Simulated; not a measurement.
Born–Oppenheimer molecular dynamics of C₂H₆O (9 atoms, charge 0, multiplicity 1). It starts at the highest image of a converged band, a first-order saddle point between two minima.

Computed with an electronic-structure code, UKS PBE-D4/def2-SVP.

| Property | Result |
| --- | --- |
| ensemble | NVE (velocity Verlet) |
| time step | 0.5 fs |
| steps asked | 200 |
| starting velocities drawn for | 300 K |
| seed | 2681 |

Frames 5 fs apart, positions in Å, forces in eV/Å.

Velocities at 40.0 fs (Å/ps):

```
C 2.31 0.33 -1.49
C 0.25 0.30 -1.97
O -1.97 0.87 0.33
H 0.54 -14.80 -3.02
H 2.75 -0.01 -5.44
H -14.97 12.91 12.17
H -21.67 8.72 -3.05
H 14.91 -1.60 11.15
H 19.18 -26.50 24.24
```

```xyz
9
Properties=species:S:1:pos:R:3:forces:R:3 time_fs=40.0 energy_less_start_eV=0.086 T=207
C -0.508 0.557 -0.448 -1.64 -0.20 1.35
C 0.235 -0.685 0.029 -0.38 0.09 1.18
O 1.091 -0.376 1.136 0.49 -0.01 -0.59
H -1.066 0.315 -1.373 -0.01 0.28 -0.14
H 0.173 1.392 -0.568 0.61 0.47 -0.45
H -1.271 0.947 0.341 0.81 -0.69 -0.92
H 0.869 -1.046 -0.799 0.24 -0.21 -0.12
H -0.486 -1.517 0.302 0.33 0.39 -0.31
H 0.696 -0.611 1.986 -0.45 -0.12 0.00
9
Properties=species:S:1:pos:R:3:forces:R:3 time_fs=45.0 energy_less_start_eV=0.096 T=194
C -0.513 0.559 -0.444 0.53 0.04 -0.69
C 0.233 -0.680 0.034 0.59 0.48 0.47
O 1.084 -0.372 1.140 0.69 0.26 -0.39
H -1.054 0.286 -1.382 0.07 0.35 0.11
H 0.221 1.405 -0.638 -0.51 -0.70 0.00
H -1.236 0.927 0.283 -0.47 0.17 0.50
H 0.826 -1.042 -0.849 0.21 -0.04 0.45
H -0.418 -1.509 0.322 -0.71 -0.40 -0.11
H 0.776 -0.730 1.989 -0.39 -0.17 -0.34
9
Properties=species:S:1:pos:R:3:forces:R:3 time_fs=50.0 energy_less_start_eV=0.062 T=233
C -0.513 0.559 -0.447 -0.82 -0.56 0.51
C 0.236 -0.670 0.049 -0.27 -0.75 -0.34
O 1.085 -0.365 1.139 -0.11 -0.43 0.82
H -1.038 0.327 -1.385 -0.32 -0.17 -0.22
H 0.205 1.326 -0.717 0.47 0.75 0.13
H -1.271 0.929 0.300 0.51 0.00 -0.36
H 0.841 -1.053 -0.819 0.05 0.05 0.28
H -0.460 -1.534 0.301 0.22 0.62 -0.15
H 0.774 -0.892 1.916 0.28 0.50 -0.67
9
Properties=species:S:1:pos:R:3:forces:R:3 time_fs=55.0 energy_less_start_eV=0.111 T=179
C -0.520 0.552 -0.451 0.22 0.68 -0.65
C 0.236 -0.668 0.059 0.07 0.47 -0.95
O 1.088 -0.361 1.143 -0.16 0.39 -0.16
H -1.074 0.342 -1.407 0.11 -0.16 0.48
H 0.232 1.345 -0.752 -0.56 -0.29 0.49
H -1.254 0.954 0.299 0.44 -0.08 -0.27
H 0.879 -1.063 -0.746 0.05 -0.12 -0.55
H -0.490 -1.468 0.261 -0.25 -0.40 0.42
H 0.800 -0.993 1.793 0.07 -0.50 1.18
9
Properties=species:S:1:pos:R:3:forces:R:3 time_fs=60.0 energy_less_start_eV=0.091 T=201
C -0.522 0.551 -0.465 0.61 0.03 0.26
C 0.237 -0.663 0.052 0.03 -0.58 -0.67
O 1.085 -0.358 1.152 -0.78 -1.10 1.14
H -1.107 0.316 -1.360 -0.20 -0.14 -0.38
H 0.185 1.351 -0.701 0.38 0.37 -0.32
H -1.184 0.987 0.288 -0.40 -0.05 0.46
H 0.907 -1.090 -0.764 -0.66 0.17 0.17
H -0.540 -1.447 0.296 0.49 0.13 0.01
H 0.889 -1.100 1.800 0.53 1.16 -0.67
9
Properties=species:S:1:pos:R:3:forces:R:3 time_fs=65.0 energy_less_start_eV=0.101 T=191
C -0.513 0.553 -0.477 -0.56 0.97 1.08
C 0.238 -0.665 0.035 -0.21 0.00 1.23
O 1.073 -0.362 1.170 -0.17 1.53 -1.48
H -1.158 0.270 -1.353 0.38 0.31 0.28
H 0.184 1.403 -0.704 -0.18 -0.45 -0.32
H -1.185 1.000 0.350 0.57 -0.70 -0.87
H 0.827 -1.098 -0.782 0.42 -0.28 -0.46
H -0.512 -1.425 0.343 -0.10 -0.19 -0.16
H 1.059 -1.084 1.780 -0.14 -1.18 0.71
9
Properties=species:S:1:pos:R:3:forces:R:3 time_fs=70.0 energy_less_start_eV=0.117 T=173
C -0.508 0.567 -0.474 1.15 -0.77 -0.32
C 0.238 -0.670 0.034 0.43 -0.56 0.14
O 1.059 -0.355 1.177 0.12 -0.39 0.02
H -1.148 0.277 -1.317 -0.13 -0.01 -0.35
H 0.172 1.389 -0.781 0.03 -0.13 -0.01
H -1.134 0.910 0.315 -0.97 0.76 1.13
H 0.798 -1.139 -0.849 0.00 0.31 0.75
H -0.500 -1.439 0.353 -0.24 -0.04 -0.23
H 1.206 -1.150 1.770 -0.40 0.83 -1.14
9
Properties=species:S:1:pos:R:3:forces:R:3 time_fs=75.0 energy_less_start_eV=0.080 T=213
C -0.493 0.570 -0.467 -1.18 -0.47 0.95
C 0.242 -0.683 0.041 -0.77 0.24 0.57
O 1.044 -0.346 1.177 -0.38 0.63 -0.85
H -1.148 0.290 -1.329 0.06 -0.03 0.26
H 0.175 1.357 -0.865 0.15 0.15 0.41
H -1.191 0.931 0.395 1.07 -0.06 -1.26
H 0.799 -1.134 -0.796 0.59 -0.14 -0.27
H -0.534 -1.461 0.317 0.23 0.35 -0.09
H 1.295 -1.165 1.605 0.22 -0.66 0.28
9
Properties=species:S:1:pos:R:3:forces:R:3 time_fs=80.0 energy_less_start_eV=0.067 T=228
C -0.490 0.562 -0.450 1.42 -0.66 -1.96
C 0.237 -0.691 0.053 0.29 0.92 -0.94
O 1.026 -0.335 1.169 0.21 -1.17 0.39
H -1.145 0.292 -1.304 -0.07 -0.06 0.03
H 0.207 1.348 -0.858 -0.19 -0.38 0.45
H -1.099 0.981 0.307 -0.95 0.75 1.39
H 0.895 -1.135 -0.760 -0.43 0.23 0.16
H -0.545 -1.436 0.267 -0.24 -0.48 0.34
H 1.392 -1.211 1.453 -0.03 0.86 0.13
9
Properties=species:S:1:pos:R:3:forces:R:3 time_fs=85.0 energy_less_start_eV=0.090 T=202
C -0.475 0.545 -0.453 -1.14 0.79 1.03
C 0.233 -0.685 0.052 -0.71 -0.36 0.02
O 1.009 -0.335 1.165 0.31 -0.38 0.63
H -1.162 0.284 -1.276 -0.07 0.10 -0.18
H 0.238 1.300 -0.776 0.52 0.40 -0.45
H -1.092 1.107 0.364 0.72 -1.12 -0.88
H 0.921 -1.103 -0.719 -0.33 -0.09 -0.42
H -0.569 -1.476 0.278 0.63 0.34 -0.04
H 1.525 -1.145 1.345 0.07 0.31 0.30
9
Properties=species:S:1:pos:R:3:forces:R:3 time_fs=90.0 energy_less_start_eV=0.070 T=225
C -0.473 0.542 -0.448 1.09 0.59 -1.67
C 0.219 -0.683 0.050 0.72 -0.33 -0.14
O 0.996 -0.339 1.169 0.22 0.41 0.52
H -1.184 0.298 -1.278 0.36 0.24 0.17
H 0.332 1.292 -0.769 -0.84 -0.66 -0.07
H -0.999 1.053 0.324 -0.95 0.51 1.24
H 0.872 -1.085 -0.760 -0.07 -0.11 -0.18
H -0.496 -1.479 0.294 -0.57 -0.48 0.12
H 1.666 -1.025 1.309 0.04 -0.17 0.01
9
Properties=species:S:1:pos:R:3:forces:R:3 time_fs=95.0 energy_less_start_eV=0.122 T=168
C -0.461 0.552 -0.459 -1.37 -0.09 1.93
C 0.215 -0.692 0.045 0.25 -1.30 -0.24
O 0.988 -0.340 1.181 0.97 -0.23 0.10
H -1.160 0.355 -1.273 -0.40 -0.15 -0.39
H 0.313 1.206 -0.802 0.78 1.10 -0.36
H -1.025 1.027 0.425 0.53 -0.25 -1.06
H 0.807 -1.092 -0.835 0.10 0.00 0.57
H -0.499 -1.537 0.320 0.11 0.56 -0.24
H 1.801 -0.904 1.270 -0.97 0.36 -0.30
```

Of the whole run (100 fs, mean temperature of the second half 196 K): The conserved energy stayed within 0.32 meV per atom of its start (net change 0.2 meV per atom), so the integration is sound. A run of 0.1 ps of so small a system gives no equilibrium averages. The orbitals stay closed-shell, which can raise the energy where a bond breaks towards radicals; this wasn't checked here.

The run took 4.4 min on 2 threads of Arm Neoverse V1, on a shared host, peak memory 0.14 GiB.
